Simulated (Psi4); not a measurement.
**CH5P (SMILES C=[PH3]): FNO-CCSD(T)/cc-pVDZ (occ tolerance 3e-05, sweep point 4)**

What is the energy change on altering one bond length of CH5P at FNO-CCSD(T)/cc-pVDZ (occ tolerance 3e-05, sweep point 4)? Input form: a Python script.

The results are computed with Psi4 1.11.

## (1) The structure to begin with

CH5P has 7 atoms, charge 0, and is taken as a singlet. SMILES: `C=[PH3]`. The coordinates come from a GFN2-xTB relaxation.

Bond lengths: C1–P2 1.692 Å, C1–H3 1.088 Å, C1–H4 1.088 Å, P2–H5 1.426 Å, P2–H6 1.380 Å, P2–H7 1.380 Å. Angles: C1–P2–H5 137.6°, C1–P2–H6 109.7°, C1–P2–H7 109.8°, P2–C1–H3 110.9°, P2–C1–H4 110.8°, H5–P2–H6 96.2°, H5–P2–H7 96.2°, H6–P2–H7 102.0°, H3–C1–H4 111.4°.

## (2) A single-point energy at FNO-CCSD(T)/cc-pVDZ (occ tolerance 3e-05, sweep point 4)

The input, job.py:

```python
import psi4

psi4.set_memory(1600000000)
psi4.set_num_threads(1)
psi4.core.set_output_file('run.log', False)

geom = psi4.geometry("""
0 1
C     -0.53229805    -1.98485494     0.65809712
P      0.28175817     1.00130918    -0.14624590
H      0.79729435    -3.34489083    -0.12353140
H     -2.46040452    -2.39808135     0.07528669
H      0.56194786     2.44951969    -2.40229544
H     -1.26881881     2.69782971     1.08700826
H      2.62052101     1.57918743     0.85171846
units au
symmetry c1
""")

psi4.set_options(dict(puream=True, scf_type='pk', num_frozen_docc=6, occ_tolerance=3e-05))

result, w = psi4.energy('fno-ccsd(t)/cc-pVDZ', return_wfn=True)
print(f'total energy {result:.8f} hartree = {result * 27.211386:.5f} eV')
for k, v in sorted(psi4.core.scalar_variables().items()):
    print(f'{k:45s} {v:18.10f}')
```

Command:

```console
$ python job.py
```

run.log:

```text
[...]
  Running in c1 symmetry.
[...]
  Nuclear repulsion =   63.567223253434804
[...]
  Multiplicity = 1
[...]
  Nalpha       = 13
  Nbeta        = 13
[...]
    Number of basis functions: 57
[...]
   @RHF iter   1:  -381.29303216030712   -1.05202e-01   7.23541e-03 DIIS/ADIIS
[...]
   @RHF iter  11:  -381.41381066221658   -1.87583e-12   4.18893e-09 DIIS
[...]
    Orbital Energies [Eh]
    ---------------------
    Doubly Occupied:
       1A    -80.007702     2A    -11.181039     3A     -7.546785
       4A     -5.442904     5A     -5.442052     6A     -5.441485
       7A     -0.979101     8A     -0.811134     9A     -0.598665
      10A     -0.567336    11A     -0.505638    12A     -0.505556
      13A     -0.297248
[...]
  @RHF Final Energy:  -381.41381066221658
   => Energetics <=
    Nuclear Repulsion Energy =             63.5672232534348041
    One-Electron Energy =                -651.3087801303846618
    Two-Electron Energy =                 206.3277462147332812
    Total Energy =                       -381.4138106622165765
[...]
 Multipole Moments:
 ------------------------------------------------------------------------------------
     Multipole            Electronic (a.u.)      Nuclear  (a.u.)        Total (a.u.)
 ------------------------------------------------------------------------------------
 L = 1.  Multiply by 2.5417464519 to convert [e a0] to [Debye]
 Dipole X            :          0.3514428           -0.1205176            0.2309252
 Dipole Y            :          1.2550108           -0.3395320            0.9154788
 Dipole Z            :         -0.2567638           -0.3011004           -0.5578641
 Magnitude           :                                                    1.0966495
[...]
      * MP2 total energy:                   -381.695370000650
[...]
      * MP2 total energy:                   -381.695370000650
[...]
      * MP3 total energy:                   -381.727454302460
[...]
      * CCSD total energy:                  -381.733064356700
[...]
      * CCSD(T) total energy                -381.742770991399
[...]
```

It took 4.8 s on 1 thread of Intel Xeon 6975P-C (Granite Rapids), shared host; peak memory 0.29 GiB.

## (3) The distorted shape, same level

The input, run.py:

```python
import psi4

psi4.set_memory('1600 MB')
psi4.set_num_threads(1)
psi4.core.set_output_file('psi4.out', False)

molecule = psi4.geometry("""
0 1
C     -0.67239857    -2.70898476     1.78616157
P      0.14165765     0.27717936     0.98181855
H      0.65719383    -4.06902065     1.00453305
H     -2.60050503    -3.12221117     1.20335114
H      0.56194786     2.44951969    -2.40229544
H     -1.40891933     1.97369988     2.21507271
H      2.48042050     0.85505761     1.97978291
units bohr
symmetry c1
""")

psi4.set_options({
    'basis': 'cc-pVDZ',
    'puream': True,
    'scf_type': 'pk',
    'num_frozen_docc': 6,
    'occ_tolerance': 3e-05,
})

result, w = psi4.energy('fno-ccsd(t)', return_wfn=True)
print(f'fno-ccsd(t) energy: {result:.10f} Eh')
```

Command:

```console
$ python run.py
```

psi4.out:

```text
[...]
  Running in c1 symmetry.
[...]
  Nuclear repulsion =   61.349578169019011
[...]
  Multiplicity = 1
[...]
  Nalpha       = 13
  Nbeta        = 13
[...]
    Number of basis functions: 57
[...]
   @RHF iter   1:  -381.22183446250415   -3.03666e-01   6.96476e-03 ADIIS/DIIS
[...]
   @RHF iter  12:  -381.34479267899314   -5.85487e-12   5.60119e-09 DIIS
[...]
    Orbital Energies [Eh]
    ---------------------
    Doubly Occupied:
       1A    -80.033481     2A    -11.230496     3A     -7.568990
       4A     -5.464409     5A     -5.463570     6A     -5.463397
       7A     -0.996449     8A     -0.808741     9A     -0.618288
      10A     -0.536503    11A     -0.532993    12A     -0.460700
      13A     -0.298434
[...]
  @RHF Final Energy:  -381.34479267899314
   => Energetics <=
    Nuclear Repulsion Energy =             61.3495781690190114
    One-Electron Energy =                -646.4358405701175343
    Two-Electron Energy =                 203.7414697221054496
    Total Energy =                       -381.3447926789931444
[...]
 Multipole Moments:
 ------------------------------------------------------------------------------------
     Multipole            Electronic (a.u.)      Nuclear  (a.u.)        Total (a.u.)
 ------------------------------------------------------------------------------------
 L = 1.  Multiply by 2.5417464519 to convert [e a0] to [Debye]
 Dipole X            :          0.1082836           -0.0568781            0.0514055
 Dipole Y            :          0.1161375           -0.0106024            0.1055352
 Dipole Z            :          1.1500194           -0.8135138            0.3365056
 Magnitude           :                                                    0.3563933
[...]
      * MP2 total energy:                   -381.638996168942
[...]
      * MP2 total energy:                   -381.638996168942
[...]
      * MP3 total energy:                   -381.671954038166
[...]
      * CCSD total energy:                  -381.681650383309
[...]
      * CCSD(T) total energy                -381.696299626964
[...]
```

On the terminal:

```text
fno-ccsd(t) energy: -381.6962996270 Eh
```

It took 5.1 s on 1 thread of Intel Xeon 6975P-C (Granite Rapids), shared host; peak memory 0.3 GiB.

## (4) Outcome

Level: FNO-CCSD(T)/cc-pVDZ (occ tolerance 3e-05, sweep point 4), 6 core orbitals frozen.

```
                                                         quantity          value
                                        first shape: total energy  -381.74277 Eh
                 first shape: HOMO energy (Hartree–Fock orbitals)       -8.09 eV
                 first shape: LUMO energy (Hartree–Fock orbitals)        4.40 eV
               first shape: HOMO–LUMO gap (Hartree–Fock orbitals)       12.49 eV
         first shape: correlation energy (6 core orbitals frozen)     -329.0 mEh
                                      first shape: (T) correction      -9.71 mEh
                                       first shape: T1 diagnostic          0.013
                                    distorted shape: total energy  -381.69630 Eh
             distorted shape: HOMO energy (Hartree–Fock orbitals)       -8.12 eV
             distorted shape: LUMO energy (Hartree–Fock orbitals)        1.54 eV
           distorted shape: HOMO–LUMO gap (Hartree–Fock orbitals)        9.66 eV
     distorted shape: correlation energy (6 core orbitals frozen)     -351.5 mEh
                                  distorted shape: (T) correction     -14.65 mEh
                                   distorted shape: T1 diagnostic          0.022
energy change with the P2–H5 bond stretched from 1.426 to 2.140 Å       1.265 eV
```

One bond (distorted shape) is far stretched, which a spin-restricted single reference describes badly; perturbation theory on it can break down and give far too much correlation. With the P2–H5 bond stretched from 1.426 to 2.140 Å the energy rises by 1.26 eV (29 kcal/mol). The first shape isn't relaxed at this level, so the change isn't measured from a minimum. A restricted reference can't describe the breaking bond well at this length. The triples (first shape) make up 3.0 % of the correlation energy. The T1 diagnostic (distorted shape) of 0.022 is above the customary mark for such species, so a single reference may not serve. The triples (distorted shape) make up 4.2 % of the correlation energy.
